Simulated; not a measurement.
in.yaml

```yaml
crystal:
  periodic: [false, false, false]
  atoms:
    - {symbol: Al, position_ang: [0.000000, 0.000000, 0.000000]}
    - {symbol: C, position_ang: [0.000000, 0.000000, 3.643000]}
basis:
  gaussian: {orbitals: cc-pVDZ}
magnetization: {spin_polarized: false, initial_magnetization: 1}
correlation: {method: sc_nevpt2, electrons: outside_noble_gas, active_space: {window: {electrons: 7, orbitals: 2}}}
scf: {lower_state_search: off}
```

```sh
$ dft run in.yaml --threads 1 --pin off --events-out ev --progress --plain --max-ram 2393MiB
```

What does the program do with this input?

Stopped by an error. The input was made wrong on purpose (impossible active window), so the run isn't a sound calculation of what was asked.
```
these checks for a lower state are left out or cut short: stability, starts, cluster_reference, orbital_swaps, neighbouring_geometries, increment
315 factors; integrals over basis functions are off by at most 6.1e-4 eV
mean field evaluation 1: about -7604.0131 eV, gradient 1.1e1 eV
mean field evaluation 2: about -7604.0136 eV, gradient 1.1e1 eV
mean field evaluation 4: about -7602.7028 eV, gradient 1.6e1 eV
mean field evaluation 8: about -7605.1692 eV, gradient 8.7e-2 eV
mean field -7605.16831359 eV, -279.4847805563 hartree, gradient 2.0e-6 eV, S^2 0.750000; 0 other end points of the search recorded, 0 dependent functions left out
reference -7605.16831359 eV, -279.4847805563 hartree; 10, 9 occupied and 22, 23 virtual orbitals, 315 factors
Error: 7 electrons in 2 orbitals form no window around the highest filled level of the reference
```

The run behind this (2 atoms in its input) lasted 0.15 s of wall time on one thread of Arm Neoverse V1. The host was shared with other jobs. The program was a development build.
